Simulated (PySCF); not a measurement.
PySCF job for N₂, SMILES N#N, ωB97X/def2-TZVPD. Coordinates come from a PBE0-D3(BJ)/def2-TZVPD optimisation.

```python
import numpy as np
from pyscf import gto, scf, dft, lo
from pyscf.data import radii
from pyscf.prop.polarizability import rks as pol

mol = gto.M(
    atom='''
    N     0.00000000    0.00000000   -0.54470154
    N     0.00000000    0.00000000    0.54470154
    ''',
    basis='def2-TZVPD',
    charge=0,
    spin=0,
    symmetry=True,
    symmetry_subgroup='D2h',
    max_memory=1600,
    verbose=4,
)
mf = dft.RKS(mol, xc='wb97x').density_fit(auxbasis='def2-universal-jkfit')
mf.grids.level = 3
mf.conv_tol = 1e-10
mf.max_cycle = 100
mf.kernel()
mf.analyze()

# [left out here: the lines that compute and print the populations, bond orders and multipoles]
```

It prints:

```
PySCF version 2.14.0

[INPUT] verbose = 4
[INPUT] num. atoms = 2
[INPUT] num. electrons = 14
[INPUT] charge = 0
[INPUT] spin (= nelec alpha-beta = 2S) = 0
[INPUT] symmetry True subgroup D2h
[INPUT] Mole.unit = angstrom
[INPUT] Symbol           X                Y                Z      unit          X                Y                Z       unit  Magmom
[INPUT]  1 N      0.000000000000   0.000000000000  -0.544701540000 AA    0.000000000000   0.000000000000  -1.029336730229 Bohr   0.0
[INPUT]  2 N      0.000000000000   0.000000000000   0.544701540000 AA    0.000000000000   0.000000000000   1.029336730229 Bohr   0.0

nuclear repulsion = 23.8017349235693
point group symmetry = Dooh, use subgroup D2h
symmetry origin: [0. 0. 0.]
symmetry axis x: [1. 0. 0.]
symmetry axis y: [0. 1. 0.]
symmetry axis z: [0. 0. 1.]
num. orbitals of irrep Ag = 17
num. orbitals of irrep B1g = 4
num. orbitals of irrep B2g = 8
num. orbitals of irrep B3g = 8
num. orbitals of irrep Au = 4
num. orbitals of irrep B1u = 17
num. orbitals of irrep B2u = 8
num. orbitals of irrep B3u = 8
number of shells = 26
number of NR pGTOs = 104
number of NR cGTOs = 74
basis = def2-TZVPD
ecp = {}


[settings echo left out]
init E= -109.604656678447
HOMO (Ag) = -0.40342968564439  LUMO (B2g) = -0.00101067120706427  gap/eV = 10.95038
cycle= 1 E= -109.539599153949  delta_E= 0.0651  |g|= 0.156  |ddm|= 1.34
HOMO (Ag) = -0.563233349024706  LUMO (B2g) = 0.0571291357029528  gap/eV = 16.88092
cycle= 2 E= -109.544500383936  delta_E= -0.0049  |g|= 0.0631  |ddm|= 0.123
HOMO (Ag) = -0.544573521196227  LUMO (B3g) = 0.076225671214001  gap/eV = 16.89281
cycle= 3 E= -109.545119098186  delta_E= -0.000619  |g|= 0.00645  |ddm|= 0.0456
HOMO (Ag) = -0.547198542970584  LUMO (B3g) = 0.074574060156819  gap/eV = 16.91929
cycle= 4 E= -109.545132395298  delta_E= -1.33e-05  |g|= 0.00107  |ddm|= 0.0127
HOMO (Ag) = -0.546867766258579  LUMO (B2g) = 0.0747838429475085  gap/eV = 16.91600
cycle= 5 E= -109.545132880428  delta_E= -4.85e-07  |g|= 0.000249  |ddm|= 0.00123
HOMO (Ag) = -0.546937265394192  LUMO (B2g) = 0.0747215962195527  gap/eV = 16.91620
cycle= 6 E= -109.545132913181  delta_E= -3.28e-08  |g|= 2.34e-05  |ddm|= 0.000409
HOMO (Ag) = -0.546943809746367  LUMO (B3g) = 0.0747158317178057  gap/eV = 16.91622
cycle= 7 E= -109.545132913552  delta_E= -3.72e-10  |g|= 2.1e-06  |ddm|= 0.00011
HOMO (Ag) = -0.546943867559307  LUMO (B3g) = 0.0747157238112547  gap/eV = 16.91622
cycle= 8 E= -109.545132913555  delta_E= -2.67e-12  |g|= 2.53e-07  |ddm|= 6.57e-06
HOMO (Ag) = -0.546943962843443  LUMO (B2g) = 0.0747156330820419  gap/eV = 16.91622
Extra cycle  E= -109.545132913555  delta_E= 3.13e-13  |g|= 7.99e-08  |ddm|= 7.93e-07
converged SCF energy = -109.545132913555
**** SCF Summaries ****
Total Energy =                        -109.545132913554767
Nuclear Repulsion Energy =              23.801734923569342
One-electron Energy =                 -194.891215410064831
Two-electron Energy =                   61.544347572940723
Two-electron Coulomb Energy =           75.231558829046747
DFT Exchange-Correlation Energy =      -13.687211256106027
HOMO-LUMO gap [eV] =                    16.916219237765585
Wave-function symmetry = Ag
occupancy for each irrep:     Ag  B1g  B2g  B3g   Au  B1u  B2u  B3u
                               3    0    0    0    0    2    1    1
**** MO energy ****
MO #1 (Ag #1), energy= -14.4954237767705 occ= 2
MO #2 (B1u #1), energy= -14.4935655654501 occ= 2
MO #3 (Ag #2), energy= -1.25838697400439 occ= 2
MO #4 (B1u #2), energy= -0.671164548082601 occ= 2
MO #5 (B2u #1), energy= -0.582851353132326 occ= 2
MO #6 (B3u #1), energy= -0.582851353132326 occ= 2
MO #7 (Ag #3), energy= -0.546943962843443 occ= 2
MO #8 (B2g #1), energy= 0.0747156330820419 occ= 0
MO #9 (B3g #1), energy= 0.0747156330820428 occ= 0
MO #10 (Ag #4), energy= 0.133860527595608 occ= 0
MO #11 (B1u #3), energy= 0.166003571918615 occ= 0
MO #12 (Ag #5), energy= 0.308342393598469 occ= 0
MO #13 (B1g #1), energy= 0.348999386808127 occ= 0
MO #14 (Ag #6), energy= 0.348999390435427 occ= 0
MO #15 (B2u #2), energy= 0.359976139155743 occ= 0
MO #16 (B3u #2), energy= 0.359976139155742 occ= 0
MO #17 (B2g #2), energy= 0.383390277801597 occ= 0
MO #18 (B3g #2), energy= 0.383390277801622 occ= 0
MO #19 (B1u #4), energy= 0.421297883718957 occ= 0
MO #20 (Au #1), energy= 0.516280872952437 occ= 0
MO #21 (B1u #5), energy= 0.516280876550137 occ= 0
MO #22 (B2u #3), energy= 0.535612534732985 occ= 0
MO #23 (B3u #3), energy= 0.535612534732985 occ= 0
MO #24 (B1u #6), energy= 0.569950932254976 occ= 0
MO #25 (Ag #7), energy= 0.598204856261855 occ= 0
MO #26 (Ag #8), energy= 0.762644179748772 occ= 0
MO #27 (B1u #7), energy= 0.823086001610513 occ= 0
MO #28 (B2g #3), energy= 0.841767844999732 occ= 0
MO #29 (B3g #3), energy= 0.841767844999855 occ= 0
MO #30 (B1u #8), energy= 1.13297187430583 occ= 0
MO #31 (B1g #2), energy= 1.18401885898685 occ= 0
MO #32 (Ag #9), energy= 1.18401913711921 occ= 0
MO #33 (B2u #4), energy= 1.34327991802074 occ= 0
MO #34 (B3u #4), energy= 1.34327991802074 occ= 0
MO #35 (B1u #9), energy= 1.56030592666652 occ= 0
MO #36 (Au #2), energy= 1.56030603039743 occ= 0
MO #37 (Ag #10), energy= 1.61363383535677 occ= 0
MO #38 (B2g #4), energy= 1.78864408145558 occ= 0
MO #39 (B3g #4), energy= 1.78864408145559 occ= 0
MO #40 (B1u #10), energy= 2.02484287238561 occ= 0
MO #41 (B2u #5), energy= 2.08322180672857 occ= 0
MO #42 (B3u #5), energy= 2.08322180672857 occ= 0
MO #43 (Ag #11), energy= 2.25226455290118 occ= 0
MO #44 (B1u #11), energy= 2.54793950187809 occ= 0
MO #45 (B2g #5), energy= 2.62518160764133 occ= 0
MO #46 (B3g #5), energy= 2.62518160764136 occ= 0
MO #47 (Ag #12), energy= 2.79399145613069 occ= 0
MO #48 (B1u #12), energy= 2.9966953782888 occ= 0
MO #49 (B1g #3), energy= 3.60815784340497 occ= 0
MO #50 (Ag #13), energy= 3.60816872754786 occ= 0
MO #51 (B2u #6), energy= 3.70610839674195 occ= 0
MO #52 (B3u #6), energy= 3.70610839674195 occ= 0
MO #53 (B2u #7), energy= 3.83476892692615 occ= 0
MO #54 (B3u #7), energy= 3.83476892692615 occ= 0
MO #55 (B2g #6), energy= 4.19442947622498 occ= 0
MO #56 (B3g #6), energy= 4.19442947622498 occ= 0
MO #57 (Ag #14), energy= 4.28195292047773 occ= 0
MO #58 (Ag #15), energy= 4.60887345597618 occ= 0
MO #59 (B1g #4), energy= 4.60887476341577 occ= 0
MO #60 (B2g #7), energy= 4.62287770648404 occ= 0
MO #61 (B3g #7), energy= 4.62287770648404 occ= 0
MO #62 (B1u #13), energy= 4.72744045092557 occ= 0
MO #63 (Au #3), energy= 4.72744536241319 occ= 0
MO #64 (B1u #14), energy= 5.04055288990816 occ= 0
MO #65 (Au #4), energy= 5.04055505767416 occ= 0
MO #66 (B2u #8), energy= 5.15952839525848 occ= 0
MO #67 (B3u #8), energy= 5.15952839525849 occ= 0
MO #68 (B1u #15), energy= 5.17765236199643 occ= 0
MO #69 (Ag #16), energy= 6.29410624761658 occ= 0
MO #70 (B2g #8), energy= 6.44079147591335 occ= 0
MO #71 (B3g #8), energy= 6.44079147591335 occ= 0
MO #72 (B1u #16), energy= 6.74803941024021 occ= 0
MO #73 (Ag #17), energy= 31.6719621708705 occ= 0
MO #74 (B1u #17), energy= 32.4625081121574 occ= 0
 ** Mulliken pop on meta-lowdin orthogonal AOs  **
 ** Mulliken pop  **
pop of  0 N 1s            1.99993
pop of  0 N 2s            1.59524
pop of  0 N 3s            0.02379
pop of  0 N 4s            0.00053
pop of  0 N 5s            0.00012
pop of  0 N 6s            0.00000
pop of  0 N 2px           0.99340
pop of  0 N 2py           0.99340
pop of  0 N 2pz           1.35857
pop of  0 N 3px           0.00107
pop of  0 N 3py           0.00107
pop of  0 N 3pz           0.00594
pop of  0 N 4px           0.00001
pop of  0 N 4py           0.00001
pop of  0 N 4pz           0.00055
pop of  0 N 3dxy          0.00000
pop of  0 N 3dyz          0.00496
pop of  0 N 3dz^2         0.01300
pop of  0 N 3dxz          0.00496
pop of  0 N 3dx2-y2       0.00000
pop of  0 N 4dxy          0.00000
pop of  0 N 4dyz          0.00004
pop of  0 N 4dz^2         0.00060
pop of  0 N 4dxz          0.00004
pop of  0 N 4dx2-y2       0.00000
pop of  0 N 5dxy          0.00000
pop of  0 N 5dyz          0.00020
pop of  0 N 5dz^2         0.00015
pop of  0 N 5dxz          0.00020
pop of  0 N 5dx2-y2       0.00000
pop of  0 N 4f-3          0.00000
pop of  0 N 4f-2          0.00000
pop of  0 N 4f-1          0.00032
pop of  0 N 4f+0          0.00158
pop of  0 N 4f+1          0.00032
pop of  0 N 4f+2          0.00000
pop of  0 N 4f+3          0.00000
pop of  1 N 1s            1.99993
pop of  1 N 2s            1.59524
pop of  1 N 3s            0.02379
pop of  1 N 4s            0.00053
pop of  1 N 5s            0.00012
pop of  1 N 6s            0.00000
pop of  1 N 2px           0.99340
pop of  1 N 2py           0.99340
pop of  1 N 2pz           1.35857
pop of  1 N 3px           0.00107
pop of  1 N 3py           0.00107
pop of  1 N 3pz           0.00594
pop of  1 N 4px           0.00001
pop of  1 N 4py           0.00001
pop of  1 N 4pz           0.00055
pop of  1 N 3dxy          0.00000
pop of  1 N 3dyz          0.00496
pop of  1 N 3dz^2         0.01300
pop of  1 N 3dxz          0.00496
pop of  1 N 3dx2-y2       0.00000
pop of  1 N 4dxy          0.00000
pop of  1 N 4dyz          0.00004
pop of  1 N 4dz^2         0.00060
pop of  1 N 4dxz          0.00004
pop of  1 N 4dx2-y2       0.00000
pop of  1 N 5dxy          0.00000
pop of  1 N 5dyz          0.00020
pop of  1 N 5dz^2         0.00015
pop of  1 N 5dxz          0.00020
pop of  1 N 5dx2-y2       0.00000
pop of  1 N 4f-3          0.00000
pop of  1 N 4f-2          0.00000
pop of  1 N 4f-1          0.00032
pop of  1 N 4f+0          0.00158
pop of  1 N 4f+1          0.00032
pop of  1 N 4f+2          0.00000
pop of  1 N 4f+3          0.00000
 [note: PySCF takes these on meta-Lowdin orbitals]
 ** Mulliken atomic charges  **
charge of    0N =     -0.00000
charge of    1N =      0.00000
Dipole moment(X, Y, Z, Debye):  0.00000,  0.00000, -0.00000
Mulliken charges [-0. -0.] spin [0. 0.]
lowdin charges [-0.  0.] spin [0. 0.]
meta_lowdin charges [-0.  0.] spin [0. 0.]
IAO charges [0. 0.] spin [0. 0.]
bond order N1-N2: Mayer 2.506, Wiberg (Lowdin) 4.068
dipole / D [ 0.  0. -0.] traceless quadrupole (Buckingham) / D A [[ 0.7284  0.      0.    ]
 [ 0.      0.7284  0.    ]
 [ 0.      0.     -1.4568]]
ESP charges [ 0. -0.]
Isotropic polarizability 11.8063001122
Polarizability anisotropy 4.79197120268
```

The calculation finished and met its thresholds.
